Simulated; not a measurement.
Input:

Input:
```yaml
crystal:
  periodic: [false, false, false]
  atoms:
    - {symbol: N, position_ang: [-0.01145875, -0.00903780, 1.39223881]}
    - {symbol: C, position_ang: [0.01263897, 0.00996867, -1.53563569]}
    - {symbol: C, position_ang: [-0.00474267, 1.12265867, 0.67570418]}
    - {symbol: C, position_ang: [-0.00625950, -1.13133635, 0.66105976]}
    - {symbol: C, position_ang: [0.00517208, -1.15387594, -0.73066420]}
    - {symbol: C, position_ang: [0.00673140, 1.16326450, -0.71560952]}
    - {symbol: H, position_ang: [-0.00886093, 2.04844858, 1.25811413]}
    - {symbol: H, position_ang: [-0.01162882, -2.06460934, 1.23139120]}
    - {symbol: H, position_ang: [0.00828127, -2.14459563, -1.19613558]}
    - {symbol: H, position_ang: [0.01117802, 2.15994364, -1.16816858]}
basis:
  gaussian:
    orbitals: def2-TZVPD
hamiltonian:
  xc: {name: wB97M-V}
total_charge: -1
output: {forces: true}
```

Question: Predict the final energy.

Answer: -247.64474 Eh (wB97M-V/def2-TZVPD). The basis has 258 functions. The run takes about 50 core-seconds (a rough figure).
